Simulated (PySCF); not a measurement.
PySCF input (CCSD(T)/cc-pVDZ):

```python
from pyscf import gto, scf, mp, cc as ccmod

mol = gto.M(
    atom='''
    C     1.27659452   -0.02760110    0.09410419
    C     0.00218561   -0.01387330   -0.35644002
    C    -1.27763778    0.03422327    0.07603588
    H     2.12482728   -0.07439412   -0.57723991
    H     1.49660155    0.00840905    1.16178151
    H    -2.11756425    0.02829160   -0.60725004
    H    -1.51071869    0.08120027    1.14050812
    ''',
    basis='cc-pvdz',
    charge=0,
    spin=2,
    verbose=4,
)

mf = scf.UHF(mol)
mf.conv_tol = 1e-10
mf.max_cycle = 100
mf.kernel()
mo, _, stable, _ = mf.stability(return_status=True)
if not stable:
    mf.kernel(mf.make_rdm1(mo, mf.mo_occ))
mp2 = mp.MP2(mf, frozen=3).run()
cc = ccmod.CCSD(mf, frozen=3)
cc.max_cycle = 100
cc.kernel()
et = cc.ccsd_t()
print(f'E(CCSD(T)) = {cc.e_tot + et:.9f}')
```

End of the output:

```
Extra cycle  E= -115.826427057062  delta_E= -3.64e-12  |g|= 1.07e-06  |ddm|= 2.72e-06
converged SCF energy = -115.826427057062  <S^2> = 2.1198701  2S+1 = 3.0788765
uhf_internal: lowest eigs of H = [0.20760449 0.24512295 0.42144566]
<class 'pyscf.scf.uhf.UHF'> wavefunction is stable in the internal stability analysis

******** <class 'pyscf.mp.ump2.UMP2'> ********
nocc = (np.int64(9), np.int64(7)), nmo = (59, 59)
frozen orbitals 3
E(UMP2) = -116.172508197104  E_corr = -0.346081140041841
E(SCS-UMP2) = -116.170095549701  E_corr = -0.343668492639094
E_corr(same-spin) = -0.0826487023974417
E_corr(oppo-spin) = -0.2634324376444

******** <class 'pyscf.cc.uccsd.UCCSD'> ********
CC2 = 0
CCSD nocc = (np.int64(9), np.int64(7)), nmo = (59, 59)
frozen orbitals 3
max_cycle = 100
direct = 0
conv_tol = 1e-07
conv_tol_normt = 1e-06
diis_space = 6
diis_start_cycle = 0
diis_start_energy_diff = 1e+09
Init t2, MP2 energy = -0.34608115227933
Init E_corr(UCCSD) = -0.346081152280327
cycle = 1  E_corr(UCCSD) = -0.374391638199621  dE = -0.0283104859  norm(t1,t2) = 0.0879124
cycle = 2  E_corr(UCCSD) = -0.385451422205222  dE = -0.011059784  norm(t1,t2) = 0.038755
cycle = 3  E_corr(UCCSD) = -0.39259752463787  dE = -0.00714610243  norm(t1,t2) = 0.0262593
cycle = 4  E_corr(UCCSD) = -0.394229579266122  dE = -0.00163205463  norm(t1,t2) = 0.00934437
cycle = 5  E_corr(UCCSD) = -0.393805786412571  dE = 0.000423792854  norm(t1,t2) = 0.00376348
cycle = 6  E_corr(UCCSD) = -0.39386655873632  dE = -6.07723237e-05  norm(t1,t2) = 0.000908175
cycle = 7  E_corr(UCCSD) = -0.393884977176957  dE = -1.84184406e-05  norm(t1,t2) = 0.000374634
cycle = 8  E_corr(UCCSD) = -0.393883537830756  dE = 1.4393462e-06  norm(t1,t2) = 0.000161578
cycle = 9  E_corr(UCCSD) = -0.393881169941599  dE = 2.36788916e-06  norm(t1,t2) = 6.92518e-05
cycle = 10  E_corr(UCCSD) = -0.393880263981869  dE = 9.0595973e-07  norm(t1,t2) = 2.43217e-05
cycle = 11  E_corr(UCCSD) = -0.393879798556176  dE = 4.65425693e-07  norm(t1,t2) = 1.19162e-05
cycle = 12  E_corr(UCCSD) = -0.393879410696608  dE = 3.87859567e-07  norm(t1,t2) = 5.35191e-06
cycle = 13  E_corr(UCCSD) = -0.393879196846023  dE = 2.13850586e-07  norm(t1,t2) = 2.46784e-06
cycle = 14  E_corr(UCCSD) = -0.39387917666268  dE = 2.01833429e-08  norm(t1,t2) = 9.12768e-07
UCCSD converged
E(UCCSD) = -116.2203062337247  E_corr = -0.3938791766626799
UCCSD(T) correction = -0.0136163907555969
E(CCSD(T)) = -116.233922624
```

The determinant is spin-contaminated: <S^2> is 2.12 against 2.00 for a pure state.
